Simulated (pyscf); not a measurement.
## Hydrogen abstraction by H• from ammonia bound to a germylene: Cl–Ge:–Cl [singlet] + H• + NH₃ → H₂N–Ge•(Cl)–Cl + H₂

Gas phase, doublet surface, charge 0. Bonds broken: N5–H6. Bonds formed: Ge2–N5, H4–H6. Single points on ωB97X-D3(BJ)/def2-SVP structures (PySCF, gas phase).

Transition state (Å):

```xyz
8

Cl     1.7726     0.8148    -0.5513
Ge     1.7966    -0.2250     1.4030
Cl     1.7335    -2.3420     0.7577
H     -1.2486    -0.9287    -0.3613
N     -0.2438    -0.1703     1.4762
H     -0.7686    -0.6214     0.3839
H     -0.6423     0.7720     1.5588
H     -0.6600    -0.7654     2.2015
```

One imaginary mode, 1856i cm⁻¹; descent along it reached the two sides named, in the forms told below.

| bond | change | reactant side (Å) | saddle | product side |
|---|---|---|---|---|
| N5–H6 | breaks | 1.023 | 1.293 | 2.7 |
| Ge2–N5 | forms | 2.190 | 2.042 | 1.825 |
| H4–H6 | forms | 3.1 | 0.938 | 0.761 |

Electronic energies relative to the separated reactants (kJ/mol):

```csv
level,barrier,reaction energy,reverse barrier
ωB97X-D3(BJ)/def2-TZVP,-38.8,-171.3,132.5
PBE/def2-TZVP,-69.7,-154.1,84.4
r²SCAN/def2-TZVP,-82.4,-182.9,100.5
B3LYP-D3(BJ)/def2-TZVP,-66.0,-163.6,97.6
PBE0-D3(BJ)/def2-TZVP,-60.3,-165.6,105.3
M06-2X/def2-TZVP,-41.6,-190.3,148.7
ωB97M-D3(BJ)/def2-TZVP,-31.5,-157.2,125.7
HF/def2-TZVP,48.4,-131.9,180.3
```

With ωB97M-D3(BJ)/def2-TZVP energies and thermal terms (ideal gas, 1 atm, RRHO with modes under 100 cm⁻¹ raised to 100, one conformer, R ln 2 for rigid chiral ones), in kJ/mol:

| T (K) | ΔH‡ | ΔG‡ | ΔH | ΔG |
|---|---|---|---|---|
| 298 | -34.8 | 34.6 | -155.3 | -118.5 |
| 600 | -33.5 | 104.7 | -151.8 | -82.6 |
| 900 | -29.7 | 173.0 | -148.2 | -48.8 |
| 1200 | -25.1 | 239.9 | -145.2 | -16.1 |

On the reactant side the descent ends in an adduct with a Ge–N contact, 102.8 kJ/mol under the separated species and 64.0 kJ/mol under the saddle at ωB97X-D3(BJ)/def2-TZVP. At ωB97X-D3(BJ), PBE, r²SCAN, B3LYP-D3(BJ), PBE0-D3(BJ), M06-2X, ωB97M-D3(BJ) the saddle lies under the separated reactants, which points to a path from their complex (located at ωB97X-D3(BJ) alone). What is counted as formed (Ge–N) is already present as a longer contact in the reactant adduct; forming that adduct is a step of its own. This is the saddle that the search found; another between the same sides may lie lower. Elements up to Kr have no core potential and no relativistic terms here.
